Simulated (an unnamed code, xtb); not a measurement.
**Two isomers of C3H3N**

Structure X: `C=C=C=N`, a singlet. Structure Y: `[C-]#[N+]C=C`, a singlet. Both are isolated molecules in the gas phase, relaxed with PBE0-D3(BJ)/def2-SVP.

X (Å):

| atom | x (Å) | y (Å) | z (Å) |
| --- | --- | --- | --- |
| C | -0.3028 | -1.9014 | -2.2505 |
| C | 0.2919 | -1.2894 | -1.2471 |
| C | 0.9061 | -0.6598 | -0.3149 |
| N | 1.4162 | -0.1322 | 0.6805 |
| H | -1.0746 | -2.6645 | -2.0846 |
| H | -0.0546 | -1.6770 | -3.2964 |
| H | 2.1290 | 0.5709 | 0.4606 |

Y (Å):

```xyz
7

C    -1.3663   -2.1223    0.2599
C     0.1470   -1.0480   -1.4871
C     1.4491   -0.8124   -1.3117
N    -0.6503   -1.6279   -0.5326
H    -0.3724   -0.7896   -2.4153
H     1.9556   -1.0750   -0.3806
H     2.0285   -0.3477   -2.1107
```

Runs give these differences E(Y) − E(X): GFN2-xTB −0.109 eV; HF/STO-3G −1.864 eV (at GFN2-xTB geometries); r2SCAN-D4/def2-SVP −0.482 eV (at GFN2-xTB geometries).

Estimate E(Y) − E(X) at the level CCSD(T)/def2-TZVP.

Calculated at CCSD(T)/def2-TZVP: E(Y) − E(X) = −0.821 eV, so structure Y lies lower.

Level by level:

| level | geometry | E(Y) − E(X) (eV) | departure from the last row (eV) | job, with rough time for the two |
| --- | --- | --- | --- | --- |
| GFN2-xTB | GFN2-xTB | −0.109 | +0.712 | optimisation |
| HF/STO-3G | GFN2-xTB | −1.864 | −1.043 | single point, 1.1 s |
| r2SCAN-D4/def2-SVP | GFN2-xTB | −0.482 | +0.339 | single point, 7.8 s |
| PBE0-D3(BJ)/def2-SVP | PBE0-D3(BJ)/def2-SVP | −0.578 | +0.243 | optimisation, 2 min |
| HF/def2-TZVP | PBE0-D3(BJ)/def2-SVP | −1.225 | −0.404 | part of the CCSD(T) run |
| MP2/def2-TZVP | PBE0-D3(BJ)/def2-SVP | −0.794 | +0.026 | part of the CCSD(T) run |
| CCSD(T)/def2-TZVP | PBE0-D3(BJ)/def2-SVP | −0.821 |  | single point, 2.1 min |

As drawn, Y has 1 C≡N, 1 C–N, 1 C–H in place of 1 C=C, 1 C=N, 1 N–H.

None of the levels shown reverses the order. The largest departure from CCSD(T)/def2-TZVP is that of HF/STO-3G, 1.043 eV.

With harmonic frequencies from PBE0-D3(BJ)/def2-SVP (ideal gas, rigid rotor, one conformer each, 298.15 K, 1 atm): the zero-point term adds +0.034 eV; ΔH is −0.796 and ΔG −0.791 eV.

The correlated steps freeze 4 core orbitals. Programs: unnamed code, xtb 6.7.1; the last row on 1 thread of AMD EPYC (Zen 3) on a shared host.
